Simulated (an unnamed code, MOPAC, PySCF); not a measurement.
Complex: HF (SMILES F) (first 2 atoms) with HF (SMILES F); geometry from B3LYP-D3(BJ)/def2-TZVP, rigid monomers moved along the line of their centres of mass till H2···F3 is 3.25 Å.
(charge 0, multiplicity 1):
```xyz
4

F     -0.084     0.717    -0.149
H     -0.048     0.551     0.767
F      0.610    -0.499     3.769
H      1.284    -1.136     3.767
```

Counterpoise-corrected where a basis set is named; no monomer relaxation. Rows marked so take none.

Cores are frozen in the correlated methods. CBS: X⁻³ extrapolation of the correlation energy, Hartree–Fock from the larger set. Rows in 3-21G, 6-311+G**, 6-31G*, STO-3G carry no dispersion term and start afresh at each structure (6-31G* with six Cartesian d functions). MP2/6-31G* freezes PySCF's default core. The state that PM7 reach isn't checked; PM7 holds dispersion and hydrogen-bond terms.

Programs: unnamed code (Gaussian basis) for Hartree–Fock, density functionals and correlated methods; MOPAC for PM7 (differences of heats of formation); PySCF for 3-21G rows, 6-311+G** rows, 6-31G* rows, STO-3G rows, the dispersion terms. Values without a source in brackets are computed.

Other levels give for the interaction energy: PBE/def2-TZVPPD -5.2; B3LYP/def2-TZVPPD -4.9; B3LYP-D3(BJ)/def2-TZVPPD -5.3; wB97M-V/def2-TZVPPD -5.4; CCSD(T)/CBS(aug-cc-pVTZ, aug-cc-pVQZ) -5.4 kJ/mol.

Common cheap choices:

```tsv
level	interaction energy (kJ/mol)	less -5.4 (CCSD(T)/CBS(aug-cc-pVTZ, aug-cc-pVQZ))
PM7	-2.7	2.7
HF/STO-3G (no counterpoise)	-2.1	3.3
HF/3-21G (no counterpoise)	-6.5	-1.2
HF/6-31G* (no counterpoise)	-6.5	-1.1
B3LYP/3-21G (no counterpoise)	-6.0	-0.6
B3LYP/6-311+G** (no counterpoise)	-5.7	-0.3
M06-2X/6-31G* (no counterpoise)	-6.7	-1.3
MP2/6-31G* (no counterpoise)	-6.7	-1.3
```

The unnamed code is a program for electronic structure.
